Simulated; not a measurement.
Input file:

```yaml
crystal:
  periodic: [false, false, false]
  atoms:
    - {symbol: B, position_ang: [0.000000, 0.000000, 0.000000]}
    - {symbol: B, position_ang: [0.000000, 0.000000, 1.981000]}
basis:
  gaussian: {orbitals: def2-mTZVP}
magnetization: {spin_polarized: true, initial_magnetization: 0}
hamiltonian: {xc: hf}
output: {orbitals: {seedname: orbitals}}
```

```sh
$ dft run in.yaml --threads 1 --pin off --events-out ev --progress --plain --max-ram 2393MiB
```

The program prints:

```
346 factors; integrals over basis functions are off by at most 1.6e-3 eV
mean field evaluation 1: about -1333.8072 eV, gradient 3.3e0 eV
mean field evaluation 2: about -1333.8083 eV, gradient 3.3e0 eV
mean field evaluation 4: about -1334.0186 eV, gradient 3.7e-1 eV
mean field evaluation 8: about -1334.0196 eV, gradient 6.0e-4 eV
mean field evaluation 16: about -1334.1582 eV, gradient 9.5e-1 eV
mean field evaluation 32: about -1335.6949 eV, gradient 1.0e-1 eV
mean field evaluation 64: about -1333.8072 eV, gradient 3.3e0 eV
mean field evaluation 96: about -1336.0297 eV, gradient 3.5e0 eV
mean field evaluation 128: about -1331.6843 eV, gradient 1.1e1 eV
mean field evaluation 160: about -1335.5513 eV, gradient 3.3e-1 eV
mean field evaluation 192: about -1334.7808 eV, gradient 3.1e-3 eV
mean field -1336.54301286 eV, -49.1170497814 hartree, gradient 6.0e-6 eV, S^2 1.253976; 12 other end points of the search recorded, 0 dependent functions left out
reference -1336.54301286 eV, -49.1170497814 hartree; 5, 5 occupied and 33, 33 virtual orbitals, 346 factors
Total energy: -1336.54301286 eV, -49.1170497814 hartree
```

Ran on 1 thread of AMD EPYC 7B13, shared host: 0.6 s wall, 0.08 GiB peak host memory.
